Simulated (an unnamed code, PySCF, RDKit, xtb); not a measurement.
**Solving C3H5Cl, step by step**

Task: start from the formula C3H5Cl, draw up candidate structures, narrow them down in stages, and characterise the one that lies lowest at 400 K.

The funnel: GFN2-xTB relaxations, single points with a density functional, relaxations at B3LYP/6-31G*, harmonic vibrations, and a last energy at a higher level. All values are calculated.

4 further runs of the same task are left out: 4 set aside as unsound or not needed.

**1. Possible bonding patterns**

A program enumerates the bonding patterns with one Lewis structure each (two rings at most, one unusual centre or charged pair), with their diastereomers. O–O, O–halogen and N–halogen bonds and N–N–N chains are not drawn. That gives 13 candidates.

| label | SMILES | spin |
| --- | --- | --- |
| c069 | [CH]C(C)Cl | triplet |
| c081 | ClC1CC1 | singlet |
| c200 | C=C(C)Cl | singlet |
| c418 | CC[C]Cl | singlet |
| c423 | [CH]CCCl | triplet |
| c514 | C=CCCl | singlet |
| c549 | C/C=C/Cl | singlet |
| c633 | C[C]CCl | triplet |
| c637 | CC[C]Cl | triplet |
| c665 | [CH]CCCl | singlet |
| c686 | C[C]CCl | singlet |
| c717 | [CH]C(C)Cl | singlet |
| c954 | C/C=C\Cl | singlet |

Candidates are built by distance geometry, with a force field where one applies, in up to four conformers (letters a to d). 2 starts with atoms placed at random are added, to find patterns that the rules miss.

**2. Search with GFN2-xTB**

All 18 starts are relaxed the same way. One of them, c637a (enumerated, embedded by distance geometry and MMFF94), in full:

start.xyz reads:

```xyz
9
c637a
C     -1.051227    -0.898754    -0.663376
C     -0.384992    -0.115288    -1.760781
C     -0.522220     1.312734    -1.592070
Cl    -0.707927     3.057998    -1.451915
H     -2.143786    -0.740174    -0.673045
H     -0.917270    -1.926063    -0.775408
H     -0.643717    -0.615989     0.348384
H     -0.725879    -0.439351    -2.721306
H      0.722343    -0.369862    -1.770476
```

Launch:

```bash
$ xtb start.xyz --gfn 2 --opt --uhf 2
```

Output (excerpt; [...] marks lines left out):

```text
* xtb version 6.7.1
[...]
          :  # basis functions                  27          :
[...]
          :  # electrons                        24          :
[...]
          :  Hamiltonian                  GFN2-xTB          :
[...]
          :  net charge                          0          :
          :  unpaired electrons                  2          :
[...]
   *** convergence criteria satisfied after 11 iterations ***
[...]
   *** GEOMETRY OPTIMIZATION CONVERGED AFTER 14 ITERATIONS ***
[...]
   *** convergence criteria satisfied after 3 iterations ***
[...]
         ::                     SUMMARY                     ::
         :::::::::::::::::::::::::::::::::::::::::::::::::::::
         :: total energy             -13.354123548256 Eh    ::
         :: gradient norm              0.000452372902 Eh/a0 ::
         :: HOMO-LUMO gap              4.912037648609 eV    ::
         ::.................................................::
         :: SCC energy               -13.481429866727 Eh    ::
         :: -> isotropic ES            0.002189878604 Eh    ::
         :: -> anisotropic ES          0.001177955890 Eh    ::
         :: -> anisotropic XC          0.004614051170 Eh    ::
         :: -> dispersion             -0.004191651634 Eh    ::
         :: repulsion energy           0.127306318470 Eh    ::
         :: add. restraining           0.000000000000 Eh    ::
         :: total charge               0.000000000000 e     ::
         :::::::::::::::::::::::::::::::::::::::::::::::::::::
[...]
        13        1.0000           -0.2898736              -7.8879 (HOMO)
        14                         -0.1093596              -2.9758 (LUMO)
[...]
     #   Z          covCN         q      C6AA      α(0)
     1   6          3.755    -0.107    22.600     6.778
     2   6          3.809    -0.031    21.118     6.541
     3   6          1.877    -0.063    32.851     9.257
     4  17          0.903    -0.053   100.796    15.359
     5   1          0.925     0.050     2.326     2.385
     6   1          0.925     0.043     2.407     2.426
     7   1          0.925     0.049     2.329     2.387
     8   1          0.923     0.056     2.245     2.343
     9   1          0.923     0.056     2.242     2.342
[...]
     #   Z sym  total        # sym  WBO       # sym  WBO       # sym  WBO
 ---------------------------------------------------------------------------
     1   6      3.994 --     2      1.001     7      0.987     5      0.987
                             6      0.987
     2   6      3.993 --     3      1.100     1      1.001     9      0.930
                             8      0.930
     3   6      2.597 --     4      1.385     2      1.100
     4  17      1.460 --     3      1.385
     5   1      0.998 --     1      0.987
     6   1      0.998 --     1      0.987
     7   1      0.998 --     1      0.987
     8   1      0.994 --     2      0.930
     9   1      0.994 --     2      0.930
 ---------------------------------------------------------------------------
[...]
molecular dipole:
                 x           y           z       tot (Debye)
 q only:        0.021      -0.608       0.018
   full:        0.169      -0.509      -0.199       1.454
molecular quadrupole (traceless):
[...]
          | TOTAL ENERGY              -13.354123548256 Eh   |
          | GRADIENT NORM               0.000452372902 Eh/α |
          | HOMO-LUMO GAP               4.912037648609 eV   |
           -------------------------------------------------
[...]
```

**3. What the search left**

18 of the 18 relaxations converged; 1 ended on a minimum already found. 17 distinct structures remain:

| label | start | SMILES after | spin | energy (kcal/mol) | note |
| --- | --- | --- | --- | --- | --- |
| c717a | drawn | C=C(C)Cl | singlet | 0.0 | bonds changed |
| c549a | drawn | C/C=C/Cl | singlet | 1.8 |  |
| c081a | drawn | ClC1CC1 | singlet | 2.0 |  |
| c954a | drawn | C/C=C\Cl | singlet | 2.0 |  |
| c514a | drawn | C=CCCl | singlet | 8.2 |  |
| c514b | drawn | C=CCCl | singlet | 8.9 |  |
| c418a | drawn | CC[C]Cl | singlet | 54.3 |  |
| c325 | random | C1=CC1.Cl | singlet | 56.8 | fell apart |
| c825 | random | C1=CC1.Cl | singlet | 57.4 | fell apart |
| c686a | drawn | C[C]CCl | singlet | 62.7 |  |
| c665a | drawn | [CH]CCCl | singlet | 80.8 |  |
| c665b | drawn | [CH]CCCl | singlet | 82.1 |  |
| c637a | drawn | CC[C]Cl | triplet | 89.0 |  |
| c633a | drawn | C[C]CCl | triplet | 91.0 |  |
| c069a | drawn | [CH]C(C)Cl | triplet | 99.5 |  |
| c423a | drawn | [CH]CCCl | triplet | 106.4 |  |
| c423b | drawn | [CH]CCCl | triplet | 107.3 |  |

GFN2-xTB has no spin polarisation, so it can't rank spin states and is rough for open shells.

**4. Second filter: single points**

A choice of the minima (the low ones first, few conformers of a pattern, up to a cap) and the lowest that fell apart get a single point at r2SCAN-D4/def2-SVP on the tight-binding geometry, and one at HF/STO-3G for comparison. The lowest singlets are also tried as triplets at the same geometry (label ending in t). The first, c717a:

input.yaml reads:

```yaml
crystal:
  periodic: [false, false, false]
  atoms:
    - symbol: C
      position_ang: [-0.858365, 1.251741, 2.335255]
    - symbol: C
      position_ang: [-0.802878, 2.002011, 1.250401]
    - symbol: C
      position_ang: [-0.212093, 3.365941, 1.148391]
    - symbol: Cl
      position_ang: [-1.460538, 1.413527, -0.248103]
    - symbol: H
      position_ang: [-1.300936, 0.272156, 2.335413]
    - symbol: H
      position_ang: [-0.453660, 1.606699, 3.266527]
    - symbol: H
      position_ang: [-0.967956, 4.078911, 0.821666]
    - symbol: H
      position_ang: [0.181563, 3.677854, 2.112055]
    - symbol: H
      position_ang: [0.591589, 3.372901, 0.413308]
basis:
  gaussian:
    orbitals: def2-SVP
hamiltonian:
  xc: r2scan
  dispersion: d4
scf:
  lower_state_search: off
```

Launch:

```bash
$ dft run input.yaml --threads 2 --pin off --max-ram 4350MiB --events-out events.jsonl --progress --plain --runs-dir runs
```

Output (excerpt; [...] marks lines left out):

```text
Warning: RAYON_NUM_THREADS=2 ignored (pool sized by the plan → 2); use --threads N
Functional definition: r2SCAN
  name "r2SCAN"
[...]
959 factors; their error is unknown
[...]
mean field -15705.60740522 eV, -577.1704264989 hartree, gradient 2.0e-6 eV, S^2 0.000000; 0 other end points of the search recorded, 0 dependent functions left out
reference -15705.60741297 eV, -577.1704267836 hartree; 20, 20 occupied and 65, 65 virtual orbitals, 959 factors
Total energy: -15705.64807755 eV, -577.1719211794 hartree
Checks for a lower state left out: stability, starts, cluster_reference, orbital_swaps, neighbouring_geometries, increment
```

Run time: 1.2 s. Hardware: 2 threads of Arm Neoverse V2, shared host.

Relative energies in kcal/mol, each column from its lowest structure that stays in one piece:

| label | SMILES | spin | GFN2-xTB | HF/STO-3G | r2SCAN-D4/def2-SVP |
| --- | --- | --- | --- | --- | --- |
| c717a | C=C(C)Cl | singlet | 0.0 | 0.9 | 0.0 |
| c954a | C/C=C\Cl | singlet | 2.0 | 1.7 | 1.2 |
| c549a | C/C=C/Cl | singlet | 1.8 | 1.7 | 2.4 |
| c514b | C=CCCl | singlet | 8.9 | 6.0 | 5.9 |
| c514a | C=CCCl | singlet | 8.2 | 4.6 | 6.1 |
| c081a | ClC1CC1 | singlet | 2.0 | 0.0 | 8.6 |
| c325 | C1=CC1.Cl | singlet | 56.8 | 81.9 | 52.8 |
| c717at | C=C(C)Cl | triplet | – | – | 94.3 |
| c954at | C/C=C\Cl | triplet | – | – | 95.6 |

**5. Third filter: density-functional geometries**

6 candidates are relaxed at B3LYP/6-31G* (chosen among the lowest in one piece). The first, c717a:

Changes to input.yaml since step 4:

```diff
@@ -23,7 +23,8 @@
   gaussian:
-    orbitals: def2-SVP
+    orbitals: 6-31G_st_-spherical.json
 hamiltonian:
-  xc: r2scan
-  dispersion: d4
+  xc: {name: B3LYP}
 scf:
-  lower_state_search: off
+  lower_state_search: "off"
+relax:
+  f_tol: 0.003
```

The basis set 6-31G* is read from a file made from the Basis Set Exchange's data (not shown).

Launch:

```bash
$ dft run input.yaml --threads 2 --pin off --max-ram 4350MiB --events-out events.jsonl --progress --plain --runs-dir runs
```

Output (excerpt; [...] marks lines left out):

```text
Warning: RAYON_NUM_THREADS=2 ignored (pool sized by the plan → 2); use --threads N
[...]
Functional definition: B3LYP
  name "B3LYP"
[...]
857 factors; integrals over basis functions are off by at most 3.6e-4 eV
[...]
mean field -15714.58480615 eV, -577.5003398980 hartree, gradient 1.8e-6 eV, S^2 0.000000; 0 other end points of the search recorded, 0 dependent functions left out
[...]
reference -15714.58499257 eV, -577.5003467487 hartree; 20, 20 occupied and 50, 50 virtual orbitals, 857 factors
relax step   1: F+E_penalty+E_count = -15714.58480615 eV  Δ(F+E_penalty+E_count) = +0.000e0 eV  max|allowed force component| = 6.438e-1 eV/Å  Δτ_max = 0.0000 Å  (14 SCF iters, accepted)
[...]
relax step   6: F+E_penalty+E_count = -15714.61125146 eV  Δ(F+E_penalty+E_count) = -1.427e-5 eV  max|allowed force component| = 5.791e-3 eV/Å  Δτ_max = 0.0009 Å  (13 SCF iters, accepted)
[...]
Atom 0 at    -0.861504     1.239292     2.343529 Å, force    -0.000110    -0.000555     0.000460 eV/Å
Atom 1 at    -0.803132     1.999277     1.252523 Å, force     0.000523     0.001361    -0.000299 eV/Å
Atom 2 at    -0.210226     3.371708     1.145330 Å, force    -0.000651    -0.001515     0.000340 eV/Å
Atom 3 at    -1.475937     1.393690    -0.271455 Å, force    -0.000125    -0.000107    -0.000273 eV/Å
Atom 4 at    -1.308616     0.251839     2.342308 Å, force    -0.000018     0.000010    -0.000127 eV/Å
Atom 5 at    -0.449710     1.608750     3.278352 Å, force     0.000109     0.000162     0.000154 eV/Å
Atom 6 at    -0.962951     4.098958     0.819417 Å, force    -0.000093     0.000295    -0.000139 eV/Å
Atom 7 at     0.186503     3.687462     2.115206 Å, force     0.000129     0.000225     0.000100 eV/Å
Atom 8 at     0.602299     3.390766     0.409704 Å, force     0.000236     0.000124    -0.000216 eV/Å
Dipole moment:     0.158936     0.188378     0.281666 e Å
Checks for a lower state left out: stability, starts, cluster_reference, orbital_swaps, neighbouring_geometries, increment
```

It took 7.2 s on 2 threads of Arm Neoverse V2, shared host.

Energy change by step (eV): 0.0000, -0.0217, -0.0260, -0.0262, -0.0264, -0.0264, -0.0264.

After the run. Bond lengths: C1–C2 1.331 Å, C2–C3 1.499 Å, C2–Cl4 1.773 Å, C1–H5 1.084 Å, C1–H6 1.086 Å, C3–H7 1.096 Å, C3–H8 1.094 Å, C3–H9 1.096 Å. Some angles: C1–C2–C3 126.8°, C1–C2–Cl4 119.5°, C3–C2–Cl4 113.7°, C2–C1–H5 122.5°, C2–C1–H6 119.6°, C2–C3–H7 110.9°, C2–C3–H8 110.1°, C2–C3–H9 110.9°, H5–C1–H6 117.9°, H7–C3–H8 108.7°.

**6. The relaxed candidates**

| label | spin | r2SCAN-D4/def2-SVP (kcal/mol) | B3LYP/6-31G*, relaxed (kcal/mol) | time |
| --- | --- | --- | --- | --- |
| c717a | singlet | 0.0 | 0.0 | 7.2 s |
| c954a | singlet | 1.2 | 1.0 | 8.4 s |
| c549a | singlet | 2.4 | 1.1 | 6.3 s |
| c514a | singlet | 6.1 | 3.6 | 8.4 s |
| c514b | singlet | 5.9 | 4.8 | 7.5 s |
| c081a | singlet | 8.6 | 10.4 | 6.6 s |

c717a: Bond lengths: C1–C2 1.331 Å, C2–C3 1.499 Å, C2–Cl4 1.773 Å, C1–H5 1.084 Å, C1–H6 1.086 Å, C3–H7 1.096 Å, C3–H8 1.094 Å, C3–H9 1.096 Å. Some angles: C1–C2–C3 126.8°, C1–C2–Cl4 119.5°, C3–C2–Cl4 113.7°, C2–C1–H5 122.5°, C2–C1–H6 119.6°, C2–C3–H7 110.9°, C2–C3–H8 110.1°, C2–C3–H9 110.9°, H5–C1–H6 117.9°, H7–C3–H8 108.7°.

c954a: Bond lengths: C1–C2 1.498 Å, C2–C3 1.332 Å, C3–Cl4 1.756 Å, C1–H5 1.098 Å, C1–H6 1.092 Å, C1–H7 1.098 Å, C2–H8 1.090 Å, C3–H9 1.083 Å. Some angles: C1–C2–C3 128.0°, C2–C3–Cl4 124.5°, C1–C2–H8 116.9°, C3–C2–H8 115.1°, C2–C1–H5 110.6°, C2–C1–H6 111.9°, C2–C1–H7 110.6°, C2–C3–H9 123.5°, Cl4–C3–H9 112.0°, H5–C1–H6 108.4°.

c549a: Bond lengths: C1–C2 1.502 Å, C2–C3 1.331 Å, C3–Cl4 1.753 Å, C1–H5 1.098 Å, C1–H6 1.098 Å, C1–H7 1.095 Å, C2–H8 1.088 Å, C3–H9 1.085 Å. Some angles: C1–C2–C3 123.3°, C2–C3–Cl4 123.3°, C1–C2–H8 117.5°, C3–C2–H8 119.2°, C2–C1–H5 110.9°, C2–C1–H6 110.9°, C2–C1–H7 111.8°, C2–C3–H9 124.1°, Cl4–C3–H9 112.6°, H5–C1–H6 106.9°.

c514a: Bond lengths: C1–C2 1.334 Å, C2–C3 1.493 Å, C3–Cl4 1.834 Å, C1–H5 1.086 Å, C1–H6 1.088 Å, C2–H7 1.089 Å, C3–H8 1.093 Å, C3–H9 1.091 Å. Some angles: C1–C2–C3 123.5°, C2–C3–Cl4 111.4°, C1–C2–H7 120.4°, C3–C2–H7 116.1°, C2–C1–H5 121.6°, C2–C1–H6 121.8°, C2–C3–H8 112.2°, C2–C3–H9 112.1°, Cl4–C3–H8 104.9°, Cl4–C3–H9 106.5°.

**7. Vibrations and thermal terms**

The lowest few in one piece go on as finalists (c514b, c081a drop out). Harmonic vibrations at B3LYP/6-31G* test each finalist and give the zero-point energy and the thermal terms. The first, c717a:

input.yaml reads:

```yaml
crystal:
  periodic: [false, false, false]
  atoms:
    - {symbol: C, position_ang: [-0.861504, 1.239292, 2.343529]}
    - {symbol: C, position_ang: [-0.803132, 1.999277, 1.252523]}
    - {symbol: C, position_ang: [-0.210226, 3.371708, 1.145330]}
    - {symbol: Cl, position_ang: [-1.475937, 1.393690, -0.271455]}
    - {symbol: H, position_ang: [-1.308616, 0.251839, 2.342308]}
    - {symbol: H, position_ang: [-0.449710, 1.608750, 3.278352]}
    - {symbol: H, position_ang: [-0.962951, 4.098958, 0.819417]}
    - {symbol: H, position_ang: [0.186503, 3.687462, 2.115206]}
    - {symbol: H, position_ang: [0.602299, 3.390766, 0.409704]}
basis:
  gaussian: {orbitals: 6-31G_st_-spherical.json}
hamiltonian: {xc: {name: B3LYP}}
scf: {lower_state_search: off}
phonons: {}
```

The basis set 6-31G* is read from a file made from the Basis Set Exchange's data (not shown).

Launch:

```bash
$ dft run input.yaml --threads 2 --pin off --max-ram 4350MiB --events-out events.jsonl --progress --plain --runs-dir runs
```

Output (excerpt; [...] marks lines left out):

```text
Warning: RAYON_NUM_THREADS=2 ignored (pool sized by the plan → 2); use --threads N
[... 2 set-up lines as earlier in the session ...]
[...]
856 factors; integrals over basis functions are off by at most 3.7e-4 eV
[...]
mean field -15714.61125404 eV, -577.5013118397 hartree, gradient 2.0e-6 eV, S^2 0.000000; 0 other end points of the search recorded, 0 dependent functions left out
[...]
reference -15714.61144172 eV, -577.5013187370 hartree; 20, 20 occupied and 50, 50 virtual orbitals, 856 factors
[...]
856 factors; integrals over basis functions are off by at most 3.7e-4 eV
mean field -15714.61118701 eV, -577.5013093766 hartree, gradient 1.2e-6 eV, S^2 0.000000; 0 other end points of the search recorded, 0 dependent functions left out
[...]
reference -15714.61137469 eV, -577.5013162736 hartree; 20, 20 occupied and 50, 50 virtual orbitals, 856 factors
[...]
856 factors; integrals over basis functions are off by at most 3.7e-4 eV
[...]
Atom 2 at    -0.210226     3.371708     1.145330 Å, force    -0.000615    -0.001508     0.000332 eV/Å
Atom 3 at    -1.475937     1.393690    -0.271455 Å, force    -0.000132    -0.000122    -0.000268 eV/Å
Atom 4 at    -1.308616     0.251839     2.342308 Å, force    -0.000013     0.000017    -0.000129 eV/Å
Atom 5 at    -0.449710     1.608750     3.278352 Å, force     0.000114     0.000154     0.000183 eV/Å
Atom 6 at    -0.962951     4.098958     0.819417 Å, force    -0.000110     0.000295    -0.000147 eV/Å
Atom 7 at     0.186503     3.687462     2.115206 Å, force     0.000126     0.000217     0.000105 eV/Å
Atom 8 at     0.602299     3.390766     0.409704 Å, force     0.000217     0.000114    -0.000207 eV/Å
Dipole moment:     0.158936     0.188378     0.281667 e Å
Vibrations: 209.92 343.94 398.71 444.03 625.39 712.81 904.09 936.40 1029.41 1085.94 1202.45 1432.82 1455.67 1499.89 1518.26 1726.47 3052.18 3111.31 3135.86 3180.91 3271.25 cm⁻¹, zero-point energy 1.938971 eV
Checks for a lower state left out: stability, starts, cluster_reference, orbital_swaps, neighbouring_geometries, increment
```

It took 53 s on 2 threads of Arm Neoverse V2, shared host.

**8. Zero-point energy and free-energy terms**

At 400 K and 1 atm, ideal gas, rigid rotor and harmonic oscillator:

| label | SMILES | spin | point group | lowest mode (cm⁻¹) | zero-point (kcal/mol) | G − E (kcal/mol) |
| --- | --- | --- | --- | --- | --- | --- |
| c717a | C=C(C)Cl | singlet | Cs | 210 | 44.7 | 19.9 |
| c954a | C/C=C\Cl | singlet | Cs | 125 | 44.8 | 19.6 |
| c549a | C/C=C/Cl | singlet | Cs | 205 | 44.8 | 19.8 |
| c514a | C=CCCl | singlet | C1 | 111 | 45.1 | 19.4 |

Chiral structures get −RT ln 2 for their mirror image.

**9. Last filter: a higher level**

Each finalist gets a single point at CCSD(T)/def2-TZVP.

c717a, CCSD(T)/def2-TZVP:

Changes to input.yaml since step 7:

```diff
@@ -13,5 +13,3 @@
 basis:
-  gaussian: {orbitals: 6-31G_st_-spherical.json}
-hamiltonian: {xc: {name: B3LYP}}
-scf: {lower_state_search: off}
-phonons: {}
+  gaussian: {orbitals: def2-TZVP}
+correlation: {method: ccsd_t, frozen_orbitals: {Cl: 5, C: 1, H: 0}}
```

Launch:

```bash
$ dft run input.yaml --threads 2 --pin off --max-ram 4350MiB --events-out events.jsonl --progress --plain --runs-dir runs
```

Output (excerpt; [...] marks lines left out):

```text
Warning: RAYON_NUM_THREADS=2 ignored (pool sized by the plan → 2); use --threads N
Functional definition: HF
  name "HF"
[...]
1055 factors; integrals over basis functions are off by at most 1.3e-3 eV
[...]
mean field -15675.08582609 eV, -576.0487791541 hartree, gradient 7.8e-6 eV, S^2 0.000000; 0 other end points of the search recorded, 0 dependent functions left out
8 core orbitals not correlated: weight in the atoms' cores, before any rotation towards them, 1.000 or more for the frozen orbitals, at most 0.000 for the correlated occupied ones
reference -15675.08582609 eV, -576.0487791541 hartree; 12, 12 occupied and 140, 140 virtual orbitals, 1055 factors
second order -18.35420461 eV of doubles, -0.00000000 eV of singles
cycle   1  -18.99389354 eV  change   -6.4e-1 eV  update   9.1e-2
[...]
cycle   8  -19.56956017 eV  change   -2.5e-5 eV  update   2.8e-5
perturbative correction -0.87385980 eV, -0.0321137553 hartree
Total energy: -15695.52924606 eV, -576.8000609809 hartree
```

It took 29 s on 2 threads of Arm Neoverse V2, shared host; peak memory 1.3 GiB.

**10. c954a at CCSD(T)/def2-TZVP**

input.yaml reads:

```yaml
crystal:
  periodic: [false, false, false]
  atoms:
    - {symbol: C, position_ang: [-0.779346, 1.482059, 2.268129]}
    - {symbol: C, position_ang: [-0.599439, 2.864902, 1.720534]}
    - {symbol: C, position_ang: [-0.386645, 3.224854, 0.455782]}
    - {symbol: Cl, position_ang: [-0.267617, 2.103250, -0.889884]}
    - {symbol: H, position_ang: [-1.755249, 1.385760, 2.761756]}
    - {symbol: H, position_ang: [-0.712494, 0.722720, 1.485703]}
    - {symbol: H, position_ang: [-0.017074, 1.265102, 3.027783]}
    - {symbol: H, position_ang: [-0.646530, 3.687378, 2.434563]}
    - {symbol: H, position_ang: [-0.266673, 4.253910, 0.138919]}
basis:
  gaussian:
    orbitals: def2-TZVP
correlation:
  method: ccsd_t
  frozen_orbitals: {Cl: 5, C: 1, H: 0}
```

Launch:

```bash
$ dft run input.yaml --threads 2 --pin off --max-ram 4350MiB --events-out events.jsonl --progress --plain --runs-dir runs
```

Output (excerpt; [...] marks lines left out):

```text
Warning: RAYON_NUM_THREADS=2 ignored (pool sized by the plan → 2); use --threads N
[... 2 set-up lines as earlier in the session ...]
[...]
1056 factors; integrals over basis functions are off by at most 1.1e-3 eV
[...]
mean field -15675.02526300 eV, -576.0465535016 hartree, gradient 7.0e-6 eV, S^2 0.000000; 0 other end points of the search recorded, 0 dependent functions left out
8 core orbitals not correlated: weight in the atoms' cores, before any rotation towards them, 1.000 or more for the frozen orbitals, at most 0.000 for the correlated occupied ones
reference -15675.02526300 eV, -576.0465535016 hartree; 12, 12 occupied and 140, 140 virtual orbitals, 1056 factors
second order -18.32581795 eV of doubles, -0.00000000 eV of singles
cycle   1  -18.98771037 eV  change   -6.6e-1 eV  update   9.1e-2
[...]
cycle   9  -19.55858188 eV  change    4.9e-6 eV  update   2.2e-5
perturbative correction -0.86898520 eV, -0.0319346173 hartree
Total energy: -15695.45283009 eV, -576.7972527458 hartree
```

It took 30 s on 2 threads of Arm Neoverse V2, shared host; peak memory 1.3 GiB.

(Part 1 of 2 ends here.)
